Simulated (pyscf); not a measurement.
HN=W(F)(F)(F)–F + HCl → H₂N–W(F)(F)(F)(F)–Cl (addition across a multiple bond or ene-type step; singlet surface; Cl–H broken, H–N, Cl–W formed). Structures and frequencies: ωB97X-D3(BJ)/def2-SVP in PySCF. Rate constants from transition-state theory at the high-pressure limit, ωB97M-D3(BJ)/def2-TZVP energies (ideal gas, 1 atm, RRHO with modes under 100 cm⁻¹ raised to 100, one conformer, R ln 2 for chiral ones without a mode under 150 cm⁻¹; no tunnelling), k in cm³ molecule⁻¹ s⁻¹.

```csv
T (K),1000/T,log10 k
298,3.354,-33.88
600,1.667,-23.13
900,1.111,-19.41
1200,0.833,?
```

### Question
Fit an Arrhenius line to the three values, give the activation energy, and predict k at 1200 K.

### Answer
Least squares gives log10 k = -12.33 − 6.43 × 1000/T, so Ea = 6.43 × ln 10 × 1.987 = 29.4 kcal/mol, against an electronic barrier of 29.0. At 1200 K the line gives -17.69; the computed value is -17.44 (ΔG‡ = 66.2 kcal/mol), a factor 1.8 over the line, since the plot is curved. On the product side the descent ends in the isomer with Cl cis to NH₂, 1.3 kcal/mol over the lowest minimum found (Cl trans to NH₂) and 43.1 kcal/mol under the saddle at ωB97X-D3(BJ). At ωB97X-D3(BJ) the barrier from the zero used here is 25.3 kcal/mol. One saddle was located; it need not be the lowest between these sides. Elements past Kr carry the def2 core potentials, without spin-orbit coupling.
